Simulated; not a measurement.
# CH7NSi: molecular dynamics, part 2 of 2

Purpose: to follow the molecule's vibrations and see whether its bonds hold. The start is relaxed first. Runs: 150 steps of 0.5 fs under a Nosé-Hoover thermostat at 300 K; 150 steps of 1 fs under a Langevin thermostat at 1000 K. SMILES of the start: C[SiH2]N.

RKS PBE0/def2-SVP. The steps go on from the part before.

### Step 9. The trajectory

One step in 6; energies are changes from step 0:

| time (fs) | T (K) | potential energy change (meV/atom) |
| --- | --- | --- |
| 0.0 | 900 | 0.0 |
| 6.0 | 551 | 56.2 |
| 12.0 | 535 | 57.5 |
| 18.0 | 472 | 67.5 |
| 24.0 | 732 | 33.2 |
| 30.0 | 681 | 44.1 |
| 36.0 | 530 | 61.8 |
| 42.0 | 717 | 38.3 |
| 48.0 | 565 | 57.0 |
| 54.0 | 707 | 47.3 |
| 60.0 | 670 | 43.8 |
| 66.0 | 725 | 39.0 |
| 72.0 | 626 | 62.7 |
| 78.0 | 752 | 35.1 |
| 84.0 | 708 | 45.8 |
| 90.0 | 702 | 48.6 |
| 96.0 | 813 | 33.0 |
| 102.0 | 625 | 48.5 |
| 108.0 | 583 | 56.0 |
| 114.0 | 573 | 59.2 |
| 120.0 | 665 | 46.0 |
| 126.0 | 638 | 50.9 |
| 132.0 | 770 | 32.3 |
| 138.0 | 780 | 34.1 |
| 144.0 | 731 | 43.7 |
| 150.0 | 717 | 36.9 |

time (fs), T (K) and a bar:
```
      0.0        900 ##############################
      7.0        496 
     13.0        494 
     20.0        516 ##
     26.0        617 #########
     33.0        740 ##################
     39.0        678 ##############
     46.0        731 #################
     52.0        656 ############
     59.0        586 #######
     65.0        780 #####################
     72.0        626 ##########
     78.0        752 ###################
     85.0        651 ############
     91.0        701 ###############
     98.0        789 ######################
    104.0        582 #######
    111.0        569 ######
    117.0        703 ###############
    124.0        675 #############
    130.0        694 ###############
    137.0        724 #################
    143.0        681 ##############
    150.0        717 ################
```

### Step 10. Positions and forces

Positions (Å) and forces (eV/Å):

```xyz
10
time_fs=19.0 T=485 dE=0.6504
Si    0.057    0.046   -0.022   -0.681   -1.537   -1.727
H    -0.080   -0.374    1.431   -0.305    0.738   -0.136
N     1.714   -0.019   -0.548    0.711    2.718   -0.268
H     2.369   -0.691   -0.236    0.299   -1.566    0.491
H     2.300    0.838   -0.477   -0.916   -0.358   -0.215
C    -0.939    1.524   -0.842   -0.574   -1.783    1.675
H    -2.002    1.204   -0.966    0.448    0.250    0.391
H    -0.876    2.533   -0.505   -0.210    1.008    1.581
H    -0.625    1.754   -1.809    1.125   -0.557   -2.558
H    -0.501   -1.239   -0.786    0.103    1.086    0.767
10
time_fs=38.0 T=654 dE=0.4344
Si    0.035    0.063   -0.033   -0.318    0.480    1.211
H    -0.297    0.646    1.326    0.129   -0.743    0.340
N     1.711    0.085   -0.388    2.246   -0.888   -0.077
H     2.375   -0.645   -0.096   -0.930   -0.219   -0.034
H     2.381    0.853   -0.493   -1.143    0.411   -0.109
C    -0.836    1.379   -0.962   -0.063    0.108   -1.556
H    -1.934    1.054   -0.893    1.199    1.062   -0.356
H    -0.564    2.349   -0.468   -0.698   -0.564   -0.350
H    -0.407    1.405   -2.023   -1.050    0.047    0.943
H    -0.654   -1.287   -0.194    0.628    0.304   -0.013
10
time_fs=56.0 T=757 dE=0.3775
Si    0.055    0.112    0.083   -0.081    0.616   -1.595
H    -0.408    0.528    1.421   -0.184    0.467    0.354
N     1.728    0.123   -0.281    1.896    0.652    0.052
H     2.432   -0.543    0.062   -0.837    0.040   -0.055
H     2.244    0.995   -0.410   -0.354   -0.033   -0.057
C    -0.802    1.279   -1.248    2.066    0.370    1.198
H    -1.813    1.424   -0.938   -1.477   -0.197   -0.192
H    -0.369    2.259   -0.844   -0.088   -0.737   -0.978
H    -0.639    1.159   -2.366   -0.147    0.008    1.387
H    -0.102   -1.317    0.067   -0.793   -1.185   -0.114
10
time_fs=75.0 T=729 dE=0.4605
Si    0.052    0.190    0.124    0.520    1.458    0.089
H    -0.331    0.687    1.475    0.003    0.184    0.257
N     1.793    0.227   -0.177   -0.169   -2.272    1.013
H     2.405   -0.473    0.347   -1.023    1.640   -1.018
H     2.213    1.132   -0.312    0.325    0.196    0.103
C    -0.732    1.129   -1.295    0.675   -1.317    0.294
H    -1.759    1.329   -1.374   -2.236    0.044    0.810
H    -0.356    1.987   -1.782    1.480    1.318   -0.337
H    -0.624    0.306   -1.984    0.234   -0.460   -1.115
H    -0.603   -1.116    0.054    0.191   -0.792   -0.097
10
time_fs=94.0 T=770 dE=0.3953
Si    0.064    0.306    0.153   -0.575   -1.552    0.832
H    -0.397    1.185    1.400    0.116   -0.699   -1.102
N     1.776    0.258   -0.040    0.264   -1.725    1.780
H     2.264   -0.211    0.797   -0.473    1.539   -1.955
H     2.099    1.141   -0.384    1.085    0.453    0.242
C    -0.655    0.866   -1.461   -2.419    1.373    1.283
H    -1.707    1.279   -1.181    1.270   -0.774   -0.587
H    -0.142    1.782   -1.752    0.381    0.148   -0.639
H    -0.779    0.117   -2.248    0.297   -0.009   -0.113
H    -0.329   -1.214    0.333    0.054    1.247    0.259
10
time_fs=112.0 T=546 dE=0.6268
Si    0.051    0.332    0.169   -0.352    0.666    0.642
H    -0.693    1.502    0.904    0.764   -0.557   -0.092
N     1.837    0.316    0.128   -1.906   -1.252    2.224
H     2.277    0.160    1.085   -0.345    0.588   -2.070
H     2.271    0.912   -0.536    0.928    0.714   -0.212
C    -0.675    0.762   -1.618    0.401   -1.526    1.162
H    -1.793    1.009   -1.468    1.786   -0.004   -0.594
H     0.042    1.546   -1.982   -1.053   -0.048    0.180
H    -0.508   -0.130   -2.274   -0.471    0.553    0.085
H    -0.340   -0.894    1.126    0.249    0.867   -1.327
10
time_fs=131.0 T=751 dE=0.3338
Si    0.039    0.454    0.164   -0.129   -0.350   -0.550
H    -0.369    1.716    0.846   -0.607   -0.030    0.108
N     1.740    0.350    0.321    1.510   -0.404    1.599
H     2.218    0.350    1.276   -0.868    0.129   -2.107
H     2.288    0.785   -0.422    0.092   -0.144    0.422
C    -0.507    0.503   -1.621    1.976    0.691   -0.948
H    -1.535    0.706   -1.545   -2.002    0.651   -0.106
H    -0.022    1.258   -2.272   -0.263    0.498    0.545
H    -0.426   -0.328   -2.312    0.154   -1.194    0.399
H    -0.721   -0.768    0.586    0.137    0.152    0.637
10
time_fs=150.0 T=717 dE=0.3693
Si   -0.032    0.575    0.132    1.367    0.216    0.384
H    -0.798    1.680    0.732    0.111    1.030   -0.102
N     1.672    0.311    0.485    2.205    1.148   -0.671
H     2.081    0.406    1.431   -0.834   -0.222   -0.486
H     2.479    0.633   -0.137   -1.846   -0.410    0.758
C    -0.330    0.335   -1.675    1.941   -0.579   -0.725
H    -1.365    0.347   -1.896   -1.621   -0.065   -0.293
H     0.181    0.930   -2.474   -0.161    0.048    0.858
H     0.054   -0.699   -1.826   -0.304    0.164   -0.149
H    -0.590   -0.455    0.950   -0.858   -1.329    0.425
```

Reading of run 2. Against a set 1000 K the second half averages 688 K with a spread of 73 K; 45 meV/atom has gone into potential energy, and a thermostat that acts over some 1000 fs has not made it up in 150 fs. No bond forms or breaks.

### Step 11. Outcome

This closing draws on all 2 parts.

| quantity | value |
| --- | --- |
| relaxation of the start | 7 moves, 0.382 eV lower |
| run 1: length | 150 steps of 0.5 fs |
| run 1: temperature, first and last step | 300 and 197 K |
| run 1: temperature, second half | mean 158 K, from 79 to 244 K |
| run 1: potential energy, second half | +17 meV/atom from this run's first step |
| run 1: largest change of the conserved energy | 0.21 meV/atom |
| run 1: bonds formed or broken | 0 |
| run 2: length | 150 steps of 1 fs |
| run 2: temperature, first and last step | 900 and 717 K |
| run 2: temperature, second half | mean 688 K, from 519 to 816 K |
| run 2: potential energy, second half | +45 meV/atom from this run's first step |
| run 2: bonds formed or broken | 0 |

**Reading.** Mean temperatures of the second halves: 158 K, 688 K. No bond formed or broke in any run. A run of 150 fs with 10 atoms shows the motion but fixes no equilibrium value. The nuclei move classically, without zero-point motion, which matters most for hydrogen.

Wall times with 10 atoms in the input: PBE0/def2-SVP relaxation, 27 s; PBE0/def2-SVP dynamics (2 runs), 5.6 to 5.8 min each. They ran on one thread of Arm Neoverse V2. Launch command: `dft run input.yaml --threads 1 --pin off --max-ram 2048MiB --backend cpu --events-out ev --progress --plain --runs-dir out`. The times give a sense of scale, and aren't a controlled comparison. The hosts were shared, and the program was a development build.
